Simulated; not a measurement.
Vertical ionisation energy to the doublet of silicon compounds with O, N or halogens, in eV, species as SMILES. Conventions: no spin-orbit coupling; dispersion terms only where a functional's name holds one; open shells spin-unrestricted; non-relativistic; 6-31G* and kin with 6d, 5d where marked; each state is the SCF solution reached for its charge and spin. Ab initio and DFT rows: single points at B3LYP-D3(BJ) geometries.

wB97M-V/def2-TZVPD is a level with limits of its own, not a measurement.

The rows were drawn at random among computed neutral closed-shell members with both values; the withheld row is one of them. Species whose geometry shows other bonds than their SMILES are left out. No case is left out for the size of its miss. Left out are saddle points of the reference geometry, anions that the best level run finds unbound, excited spin states, species near biochemistry, 298 K rows of species without real B3LYP wavenumbers, cases with under five habitual levels, runs that failed or that the program found above a lower state of the same kind, table entries that another table contradicts, and a share of species set aside by lot. Sets whose x spans too little, or whose line has r² under 0.6, are not shown.

```tsv
case	B3LYP/6-31G* (x)	wB97M-V/def2-TZVPD (y)
O=[Si]=O	12.25	12.74
C=C[SiH2][SiH2]Cl [chloro(ethenylsilyl)silane]	9.31	9.71
Cl[Si](Cl)(Cl)Cl [tetrachlorosilane]	11.48	11.98
O[Si](O)(F)F [difluoro(dihydroxy)silane]	12.33	13.05
F[Si](Cl)(Cl)Cl	11.69	12.14
```

### Question
Fit y = a + b·x by least squares, and use it to estimate the value at wB97M-V/def2-TZVPD for N(C(C)(C)C)[SiH3], where B3LYP/6-31G* gives 8.41 eV.

### Answer
Means: x 11.4120, y 11.9240. Sums about the means: Sxx 6.0453, Sxy 6.4352. Slope b = Sxy/Sxx = 1.064, intercept a = mean y - b·mean x = -0.218; the rows scatter about the line by 0.084 (root mean square), r² = 0.99. A constant shift, the mean of y - x, would give 8.92 eV. Prediction for N(C(C)(C)C)[SiH3]: 8.73 eV. It lies outside the range of the table, so the fit extrapolates. The value at wB97M-V/def2-TZVPD is 8.78 eV, so the fit misses by -0.05 eV, against -0.37 eV without it. The fit is meant for species like these alone.
